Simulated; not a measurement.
Reactions of C3H4FN, SMILES `CC1(F)C=N1`.

Calculated with an electronic-structure code (gas phase, PBE0-D4/def2-TZVP geometries, no zero-point term in ΔE). CBS: MP2 limit from def2 TZ/QZ plus the TZ coupled-cluster correction, frozen cores. This one scheme is used for every species, atoms too. DFT in def2-TZVPP. No spin–orbit coupling; open shells (•) take unrestricted orbitals. Spin–orbit coupling would lower the free atoms: a little for C, F. Each species was taken in one conformer, which may not be the lowest.

```tsv
reaction	ωB97X-V (kcal/mol)	CCSD(T)/CBS(def2) (kcal/mol)
`CC1(F)C=N1` → 3 C• + F• + 4 H• + N•	886.4	879.5
`CC1(F)C=N1` → `C=CC(=N)F`	-24.4	-27.5
`CC1(F)C=N1` + H₂ → `FC1C=N1` + CH₄	-10.7	-10.5
`CC1(F)C=N1` + H₂S → `CC1(S)C=N1` + H–F	2.2	-2.6
`CC1(F)C=N1` + H₂ → `CC1C=N1` + H–F	-12.5	-16.6
`CC1(F)C=N1` → `C=C=C(N)F`	4.2	1.5
```

Largest T1 diagnostic: 0.013, for `C=CC(=N)F`.

Wall-clock times of runs on species here: PBE0-D4/def2-TZVP vibrational analysis (9 runs), 0.15 s to 2.5 min each. They ran on 2 threads of various AMD EPYC, Arm Neoverse and Intel Xeon processors (where recorded). Some shared hosts; development build.
